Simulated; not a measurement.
Polycrystal shear modulus (GPa) of solids drawn from the class of carbides, at two levels: PBE (plane waves, PAW), and LDA (PAW).

| solid | PBE | LDA |
|---|---|---|
| antifluorite Be2C | 230 | ? |
| rock-salt ZrC | 162 | 177 |
| rock-salt TaC | 219 | 240 |
| rock-salt TiC | 179 | 196 |
| hexagonal WC | 283 | 304 |
| rock-salt HfC | 181 | 197 |
| rock-salt NbC | 203 | 222 |
| 4H SiC | 185 | 192 |
| antifluorite Mg2C (high-pressure phase) | 78.5 | 89.9 |

**Question.** Estimate the withheld LDA value from the other rows.

**Answer.** One way: carry over the typical ratio. The ratios LDA / PBE of the other rows, in order: 1.038, 1.074, 1.088, 1.093, 1.094, 1.095, 1.096, 1.145; median 1.0935. Antifluorite Be2C: 230 × 1.0935 = 252 GPa; the run gives 250 GPa. The ratios spread from 1.038 to 1.145, so such an estimate is rough.

Over all 9 rows LDA is the larger in 9.

The carbides of Zr, Ta, Ti, W, Hf and Nb are metals; those of Be, Mg and Si have a gap.

The program's runs of these crystals have no spin polarisation.

Spin–orbit coupling is left out, also for the solids with elements from indium on (rock-salt TaC, hexagonal WC, rock-salt HfC); its size isn't shown.

Each level is taken at its own relaxed cell. The program's density-functional and Hartree–Fock values are scalar-relativistic unless marked +SOC, with PAW data made under PBE.
